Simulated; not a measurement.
Reading a saddle point

A first-order saddle point of Si2NH7, closed shell, PBE0-D4/def2-TZVP, with one imaginary mode of 1589i cm⁻¹:

```xyz
10
angstrom
Si -0.9851 -0.2302 0.1246
Si 1.0919 -1.0856 0.8193
H -1.7606 0.2920 -1.1967
N -0.7135 1.1753 -1.1164
H -1.4831 0.5788 1.2813
H 0.9114 -2.1013 1.8942
H 1.7846 -1.7452 -0.3234
H 1.9927 -0.0089 1.3283
H -0.6718 2.1582 -0.8712
H -0.1665 0.9670 -1.9398
```

Basis: def2-TZVPP and def2-QZVPP; cores frozen in the correlated methods. Extrapolation: Hartree–Fock as exp(−7.88 √X), correlation as X^−2.97.

**Question.** Which contacts change along the imaginary mode, and what lies on either side? (Judge from chemistry; the calculation decides.)

**Answer.** The calculation gives: The step is Si₂H₄ ([SiH][SiH3]) + NH₃ → Si₂NH₇ ([NH2][SiH2][SiH3]), with the molecules in contact on both sides. Shortening one way: Si1–H3, Si1–N4; lengthening the same way: H3–N4.
```
  pair  one side (Å)  saddle (Å)  other side (Å)
Si1–H3          2.56        1.62            1.49
Si1–N4          2.04        1.89            1.73
 H3–N4          1.01        1.37            2.60
```

**Question.** Which side is lower, and how far does the saddle lie above each? (An estimate is asked for; the value comes from the calculation.)

**Answer.** Computed: The side with Si1–H3, Si1–N4 short is lower by 32.88 kcal/mol; the saddle lies 71.64 kcal/mol above it and 38.76 kcal/mol above the other (CCSD(T) at an estimated basis limit (MP2 extrapolated from triple and quadruple zeta, plus CCSD(T) − MP2 in triple zeta); electronic energies).

No T1 diagnostic of these runs exceeds 0.015. The restricted Hartree–Fock reference is unstable towards an unrestricted one at one or more of these structures.

Losses and insertions of silylenes and their heavier kin drive the gas-phase chemistry of silicon and germanium vapour deposition.

Labels in which every atom is bracketed show which atoms are joined, not bond orders.

For scale, one of the runs: CCSD(T)/def2-TZVPP, 213 basis functions, launched by `dft run in.yaml --threads 2 --pin off --events-out ev --progress --plain --max-ram 4352MiB`. The run took 64 s on 2 CPU threads of an Arm Neoverse V1 (shared host), with 2.8 GiB of host memory at its peak.
